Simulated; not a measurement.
A trace of molecular dynamics of C3H4FN (9 atoms, charge 0, multiplicity 1).

These are results of RKS revPBE-D4/6-31G* in the program, not measurements.

```
ensemble        : NVT, Langevin thermostat
set temperature : 1000 K
friction        : 0.001 /fs
seed            : 407530
```

| time (fs) | T (K) | potential energy less start (eV) |
| --- | --- | --- |
| 0.0 | 889 | 0.000 |
| 8.0 | 13481 | 5.976 |
| 16.0 | 65553 | 11.591 |
| 24.0 | 84870 | 15.582 |
| 32.0 | 83598 | 15.511 |
| 40.0 | 81888 | 16.182 |
| 48.0 | 80909 | 17.046 |
| 56.0 | 873359 | 80.839 |

Can this run be trusted? Judge the integration.

The temperature shot up to 870000 K, far beyond the bath's, so the integration failed: the time step of 4 fs is too long for the fastest motions that this run met, and the later frames carry no physical meaning.

Time of the run: 9.6 min on 1 CPU thread of a shared host.
